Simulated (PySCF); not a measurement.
**Deprotonation enthalpy (ΔH): calculation against experiment**

Energies: ωB97X-D3(BJ)/ma-def2-TZVP (PySCF, density fitting, integration grid level 2) on PBE0-D3(BJ)/ma-def2-SVP structures. Zero-point and thermal terms (298.15 K, 1 bar) come from unscaled PBE0-D3(BJ)/ma-def2-SVP harmonic frequencies, with soft modes damped to free rotors in the entropy.

```tsv
molecule	computed / kJ/mol	measured / kJ/mol	difference
3-butyn-2-one, C#CC(C)=O (C4H4O)	1515	1506	9
hydrogen fluoride, F (HF)	1543	1555	-12
2-methoxyethanol, COCCO (C3H8O2)	1585	1564	21
vinyl fluoride, C=CF (C2H3F)	1642	1618	24
dimethyl ether, COC (C2H6O)	1738	1703	35
methyl fluoride, CF (CH3F)	1722	1711	11
```

Measured values: NIST Chemistry WebBook, evaluated or the median of agreeing entries. Evaluated proton affinities, basicities and acidities carry uncertainties of about 8 kJ/mol, some more. Mean signed difference 14.6 kJ/mol, mean absolute 18.5 kJ/mol, over these rows.

dimethyl ether: the gap is larger than usual, and may come from another state, site, conformer or species, from the functional or basis, or from an outlying measurement.

Question: What do calculation and experiment give for butyraldehyde, `CCCC=O` (C4H8O)?

Answer: Computed 1543 kJ/mol, measured 1524 kJ/mol.

Cost: 7 timed runs behind this (inputs of 2 to 13 atoms) needed 2.8 s to 27 min of wall time each (median 1.9 min), on one thread of various Arm Neoverse and Intel Xeon processors. The hosts were shared with other jobs.
